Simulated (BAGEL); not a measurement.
# C3H3O (SMILES C#CC[O]) at UHF/3-21G (density fitting with qzvpp-jkfit)

Aim: the vertical doublet–quartet gap of C3H3O at UHF/3-21G (density fitting with qzvpp-jkfit), from 2 runs. 

Program for the calculation: BAGEL 1.2.2.

2 further runs of the same task are left out: 1 that didn't finish, 1 set aside as unsound or not needed. Runs told in other sessions of the task aren't counted.

## 1. The structure to begin with

C3H3O: 7 atoms, total charge 0, spin state doublet. As SMILES, `C#CC[O]`. The shape is that of a PBE0-D4/def2-TZVP optimisation.

Bond lengths: C1–C2 1.199 Å, C2–C3 1.462 Å, C3–O4 1.355 Å, C1–H5 1.065 Å, C3–H6 1.107 Å, C3–H7 1.107 Å. Angles: C1–C2–C3 179.6°, C2–C3–O4 116.9°, C2–C1–H5 179.6°, C2–C3–H6 110.2°, C2–C3–H7 110.2°, O4–C3–H6 107.9°, O4–C3–H7 107.9°, H6–C3–H7 102.7°.

## 2. A single-point energy at UHF/3-21G (density fitting with qzvpp-jkfit)

File job.json:

```json
{ "bagel" : [

{
  "title" : "molecule",
  "basis" : "3-21g",
  "df_basis" : "qzvpp-jkfit",
  "angstrom" : true,
  "geometry" : [
    { "atom" : "C", "xyz" : [   -1.216500,    0.839700,   -0.897800 ] },
    { "atom" : "C", "xyz" : [   -0.369700,    0.254000,   -0.282500 ] },
    { "atom" : "C", "xyz" : [    0.669200,   -0.451500,    0.465800 ] },
    { "atom" : "O", "xyz" : [    0.347800,   -1.672600,    0.957200 ] },
    { "atom" : "H", "xyz" : [   -1.973300,    1.353300,   -1.442700 ] },
    { "atom" : "H", "xyz" : [    1.579200,   -0.562800,   -0.154400 ] },
    { "atom" : "H", "xyz" : [    1.024400,    0.172000,    1.308600 ] }
  ]
},
{
  "title" : "uhf",
  "nopen" : 1
},
{
  "title" : "print",
  "file" : "orbitals.molden",
  "orbitals" : true
}

]}
```

On the command line:

```console
BAGEL_NUM_THREADS=1 BAGEL job.json > job.out
```

What it wrote:

```text
* using 1 threads per process

  ===============================================================
  ===============================================================

  *** Geometry ***

  { "atom" : "C", "xyz" : [     -2.298852,      1.586803,     -1.696596 ] },
  { "atom" : "C", "xyz" : [     -0.698632,      0.479990,     -0.533848 ] },
  { "atom" : "C", "xyz" : [      1.264605,     -0.853211,      0.880234 ] },
  { "atom" : "O", "xyz" : [      0.657247,     -3.160756,      1.808846 ] },
  { "atom" : "H", "xyz" : [     -3.728997,      2.557366,     -2.726308 ] },
  { "atom" : "H", "xyz" : [      2.984255,     -1.063538,     -0.291774 ] },
  { "atom" : "H", "xyz" : [      1.935835,      0.325033,      2.472896 ] },

  Number of auxiliary basis functions:      356

  Since a DF basis is specified, we compute 2- and 3-index integrals:
    o Being stored without compression. Storage requirement is 0.005 GB

  Number of basis functions:       42
  Number of electrons      :       29

    * METHOD: MOLECULE                             0.07

  *** Open-shell HF ***

  === Nuclear Repulsion ===
    94.3577495696

      * DIIS with orbital gradients will be used.

  === UHF iteration (3-21g) ===
      0       -188.73309160          0.06260341           0.02
      1       -188.86994780          0.05595576           0.02
      2       -188.97036097          0.03501674           0.02
      3       -189.02585093          0.00638459           0.02
      4       -189.03464738          0.00223113           0.02
      5       -189.03525325          0.00121069           0.02
      6       -189.03541015          0.00030828           0.02
      7       -189.03545761          0.00011499           0.02
      8       -189.03548130          0.00005699           0.02
      9       -189.03549871          0.00001988           0.02
     10       -189.03550848          0.00000873           0.02
     11       -189.03551778          0.00000507           0.02
     12       -189.03552364          0.00000419           0.02
     13       -189.03553059          0.00000376           0.02
     14       -189.03554481          0.00000322           0.02
     15       -189.03556355          0.00000261           0.02
     16       -189.03557427          0.00000207           0.02
     17       -189.03558404          0.00000155           0.03
     18       -189.03559265          0.00000133           0.03
     19       -189.03559408          0.00000076           0.03
     20       -189.03559605          0.00000064           0.02
     21       -189.03559691          0.00000040           0.02
     22       -189.03559727          0.00000021           0.02
     23       -189.03559732          0.00000015           0.03
     24       -189.03559733          0.00000011           0.02
     25       -189.03559733          0.00000008           0.03
     26       -189.03559734          0.00000006           0.03
     27       -189.03559734          0.00000004           0.03
     28       -189.03559734          0.00000003           0.02
     29       -189.03559734          0.00000002           0.02
     30       -189.03559734          0.00000002           0.02
     31       -189.03559734          0.00000002           0.02
     32       -189.03559734          0.00000002           0.02
     33       -189.03559734          0.00000002           0.02
     34       -189.03559734          0.00000002           0.02
     35       -189.03559734          0.00000002           0.02
     36       -189.03559734          0.00000001           0.02
     37       -189.03559734          0.00000001           0.02
     38       -189.03559734          0.00000001           0.02
    * SCF iteration converged.

    * S^2 (UHF) is 0.7615

    * Permanent dipole moment:
           (   -0.310291,    -0.693460,     0.230592) a.u.

    * METHOD: UHF                                  0.96

    * METHOD: PRINT                                0.00

  ===============================================================
```

Run time: 1.2 s. Hardware: 1 thread of Arm Neoverse V2, shared host.

## 3. The quartet

File calc.json:

```json
{ "bagel": [

{
  "title": "molecule",
  "basis": "3-21g",
  "df_basis": "qzvpp-jkfit",
  "angstrom": "true",
  "geometry": [
    { "atom": "C", "xyz": [      -1.216500,       0.839700,      -0.897800 ] },
    { "atom": "C", "xyz": [      -0.369700,       0.254000,      -0.282500 ] },
    { "atom": "C", "xyz": [       0.669200,      -0.451500,       0.465800 ] },
    { "atom": "O", "xyz": [       0.347800,      -1.672600,       0.957200 ] },
    { "atom": "H", "xyz": [      -1.973300,       1.353300,      -1.442700 ] },
    { "atom": "H", "xyz": [       1.579200,      -0.562800,      -0.154400 ] },
    { "atom": "H", "xyz": [       1.024400,       0.172000,       1.308600 ] }
  ]
},

{ "title": "uhf", "nopen": 3 },

{ "title": "print", "file": "orbitals.molden", "orbitals": "true" }

]}
```

On the command line:

```console
BAGEL_NUM_THREADS=1 BAGEL calc.json > calc.out
```

What it wrote:

```text
* using 1 threads per process

  ===============================================================
  ===============================================================

  *** Geometry ***

  { "atom" : "C", "xyz" : [     -2.298852,      1.586803,     -1.696596 ] },
  { "atom" : "C", "xyz" : [     -0.698632,      0.479990,     -0.533848 ] },
  { "atom" : "C", "xyz" : [      1.264605,     -0.853211,      0.880234 ] },
  { "atom" : "O", "xyz" : [      0.657247,     -3.160756,      1.808846 ] },
  { "atom" : "H", "xyz" : [     -3.728997,      2.557366,     -2.726308 ] },
  { "atom" : "H", "xyz" : [      2.984255,     -1.063538,     -0.291774 ] },
  { "atom" : "H", "xyz" : [      1.935835,      0.325033,      2.472896 ] },

  Number of auxiliary basis functions:      356

  Since a DF basis is specified, we compute 2- and 3-index integrals:
    o Being stored without compression. Storage requirement is 0.005 GB

  Number of basis functions:       42
  Number of electrons      :       29

    * METHOD: MOLECULE                             0.07

  *** Open-shell HF ***

  === Nuclear Repulsion ===
    94.3577495696

      * DIIS with orbital gradients will be used.

  === UHF iteration (3-21g) ===
      0       -188.50698763          0.06219078           0.02
      1       -188.63524358          0.06249834           0.02
      2       -188.75246309          0.04244962           0.02
      3       -188.83646086          0.00677013           0.02
      4       -188.84676260          0.00213551           0.02
      5       -188.84764032          0.00075145           0.02
      6       -188.84776492          0.00022596           0.02
      7       -188.84780405          0.00009098           0.02
      8       -188.84782275          0.00004723           0.02
      9       -188.84783608          0.00002229           0.02
     10       -188.84784534          0.00000999           0.02
     11       -188.84785106          0.00000689           0.02
     12       -188.84785531          0.00000518           0.02
     13       -188.84785983          0.00000356           0.02
     14       -188.84786309          0.00000213           0.02
     15       -188.84786411          0.00000108           0.02
     16       -188.84786413          0.00000062           0.02
     17       -188.84786417          0.00000018           0.02
     18       -188.84786417          0.00000007           0.02
     19       -188.84786417          0.00000004           0.02
     20       -188.84786417          0.00000002           0.02
     21       -188.84786417          0.00000001           0.02
     22       -188.84786417          0.00000001           0.02
    * SCF iteration converged.

    * S^2 (UHF) is 3.7763

    * Permanent dipole moment:
           (   -0.239380,    -0.747511,     0.284629) a.u.

    * METHOD: UHF                                  0.55

    * METHOD: PRINT                                0.00

  ===============================================================
```

Wall time 0.76 s (1 thread of Arm Neoverse V2, shared host).

## 4. Results

Level: UHF/3-21G (density fitting with qzvpp-jkfit).

| quantity | value |
| --- | --- |
| doublet: total energy | -189.03560 Eh |
| doublet: dipole moment | 2.02 D |
| doublet: ⟨S²⟩ | 0.761 |
| quartet: total energy | -188.84786 Eh |
| quartet: dipole moment | 2.12 D |
| quartet: ⟨S²⟩ | 3.776 |
| vertical energy of the quartet above the doublet | 5.108 eV |

In words: At this shape the quartet lies 5.11 eV (493 kJ/mol) above the doublet.
